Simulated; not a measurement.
hcp Re was calculated with PBE (plane waves, PAW).

A relaxed, unreconstructed slab of the (11-20) face has 20 atoms, two equal faces of 21.546 Å² each and an energy of -217353.1688 eV. A bulk cell of 4 atoms with the same orientation and in-plane k mesh has -43472.3168 eV. Energies are extrapolated to zero smearing.

Numerical settings: plane-wave cutoff 500 eV, 12×12×1 k mesh (along the axes of the cell as run), Fermi–Dirac smearing 0.1 eV, scalar-relativistic PAW data made under PBE.

Worked out: γ = (E_slab − N E_bulk per atom)/2A = [-217353.1688 − 20 × (-43472.3168/4)]/(2 × 21.546) = 0.1953 eV/Å². With 16.022 J/m² per eV/Å² this is 3.13 J/m², or 4.21 eV per surface cell and face.
